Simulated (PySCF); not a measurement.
C2H5O2 (SMILES CC(=O)[OH2+]), charge +1, singlet, at the geometry of the source list; HF/6-31G* (PySCF).

Input for PySCF:
```python
from pyscf import gto, scf

mol = gto.M(
    atom='''
C    -0.079431    0.610480   -0.069171
O     0.086953    1.816004   -0.069171
O    -1.315880    0.040884   -0.069171
H    -1.947077    0.789502   -0.069171
C     0.994345   -0.436828   -0.069171
H     1.968758    0.047785   -0.069171
H     0.889230   -1.072433    0.812576
H     0.889230   -1.072433   -0.950918
H    -1.486130   -0.722963    0.553366
''',
    basis='6-31g*',
    charge=1,
    spin=0,
    verbose=4,
)

mf = scf.RHF(mol)
mf.kernel()
```

Task: Predict the main parts of the log of this PySCF run.

Result: 
```
PySCF version 2.14.0

[INPUT] verbose = 4
[INPUT] num. atoms = 9
[INPUT] num. electrons = 32
[INPUT] charge = 1
[INPUT] spin (= nelec alpha-beta = 2S) = 0
[INPUT] symmetry False subgroup None
[INPUT] Mole.unit = angstrom
[INPUT] Symbol           X                Y                Z      unit          X                Y                Z       unit  Magmom
[INPUT]  1 C     -0.079431000000   0.610480000000  -0.069171000000 AA   -0.150102835800   1.153640004524  -0.130714245762 Bohr   0.0
[INPUT]  2 O      0.086953000000   1.816004000000  -0.069171000000 AA    0.164317355709   3.431750201115  -0.130714245762 Bohr   0.0
[INPUT]  3 O     -1.315880000000   0.040884000000  -0.069171000000 AA   -2.486652812793   0.077259562877  -0.130714245762 Bohr   0.0
[INPUT]  4 H     -1.947077000000   0.789502000000  -0.069171000000 AA   -3.679442273440   1.491942554796  -0.130714245762 Bohr   0.0
[INPUT]  5 C      0.994345000000  -0.436828000000  -0.069171000000 AA    1.879039723331  -0.825485283542  -0.130714245762 Bohr   0.0
[INPUT]  6 H      1.968758000000   0.047785000000  -0.069171000000 AA    3.720413425546   0.090300562862  -0.130714245762 Bohr   0.0
[INPUT]  7 H      0.889230000000  -1.072433000000   0.812576000000 AA    1.680401161747  -2.026604656946   1.535546095395 Bohr   0.0
[INPUT]  8 H      0.889230000000  -1.072433000000  -0.950918000000 AA    1.680401161747  -2.026604656946  -1.796974586919 Bohr   0.0
[INPUT]  9 H     -1.486130000000  -0.722963000000   0.553366000000 AA   -2.808378685500  -1.366202068194   1.045710186646 Bohr   0.0

nuclear repulsion = 129.972261598038
number of shells = 34
number of NR pGTOs = 128
number of NR cGTOs = 66
basis = 6-31g*
ecp = {}

******** <class 'pyscf.scf.hf.RHF'> ********
method = RHF
initial guess = minao
damping factor = 0
level_shift factor = 0
DIIS = <class 'pyscf.scf.diis.CDIIS'>
diis_start_cycle = 1
diis_space = 8
diis_damp = 0
SCF conv_tol = 1e-09
SCF conv_tol_grad = None
SCF max_cycles = 50
direct_scf = True
direct_scf_tol = 1e-13
Set gradient conv threshold to 3.16228e-05
Initial guess from minao.
init E= -229.165504028394
  HOMO = -0.383028969535131  LUMO = 0.0429367818796087  gap/eV = 11.59112
cycle= 1 E= -227.849787865581  delta_E= 1.32  |g|= 0.879  |ddm|= 2.58
  HOMO = -0.60600477937104  LUMO = -0.166060347239413  gap/eV = 11.97150
cycle= 2 E= -227.933772527866  delta_E= -0.084  |g|= 0.777  |ddm|= 1.23
  HOMO = -0.703690502133634  LUMO = -0.119186365613484  gap/eV = 15.90517
cycle= 3 E= -228.044666823594  delta_E= -0.111  |g|= 0.0741  |ddm|= 0.534
  HOMO = -0.688378080193198  LUMO = -0.0987558090580691  gap/eV = 16.04444
cycle= 4 E= -228.046958270936  delta_E= -0.00229  |g|= 0.0257  |ddm|= 0.0996
  HOMO = -0.698916638146363  LUMO = -0.0989089784039194  gap/eV = 16.32704
cycle= 5 E= -228.047303104163  delta_E= -0.000345  |g|= 0.0104  |ddm|= 0.0442
  HOMO = -0.699661417373114  LUMO = -0.0987015145402559  gap/eV = 16.35295
cycle= 6 E= -228.047392651822  delta_E= -8.95e-05  |g|= 0.00464  |ddm|= 0.0252
  HOMO = -0.700846655110984  LUMO = -0.0983618297088507  gap/eV = 16.39445
cycle= 7 E= -228.047407998411  delta_E= -1.53e-05  |g|= 0.00166  |ddm|= 0.0113
  HOMO = -0.701298022767766  LUMO = -0.0983747456966264  gap/eV = 16.40638
cycle= 8 E= -228.047409460636  delta_E= -1.46e-06  |g|= 0.000475  |ddm|= 0.00347
  HOMO = -0.701328752127888  LUMO = -0.0983388749866134  gap/eV = 16.40819
cycle= 9 E= -228.047409570078  delta_E= -1.09e-07  |g|= 8.78e-05  |ddm|= 0.000853
  HOMO = -0.701332032280319  LUMO = -0.0983468681586808  gap/eV = 16.40806
cycle= 10 E= -228.04740957459  delta_E= -4.51e-09  |g|= 2.48e-05  |ddm|= 0.000152
  HOMO = -0.701331764352298  LUMO = -0.0983487381815564  gap/eV = 16.40800
cycle= 11 E= -228.047409575043  delta_E= -4.52e-10  |g|= 1.03e-05  |ddm|= 5.28e-05
  HOMO = -0.701331890175403  LUMO = -0.0983487496893911  gap/eV = 16.40801
Extra cycle  E= -228.047409575117  delta_E= -7.39e-11  |g|= 6.33e-06  |ddm|= 1.56e-05
converged SCF energy = -228.047409575117
```
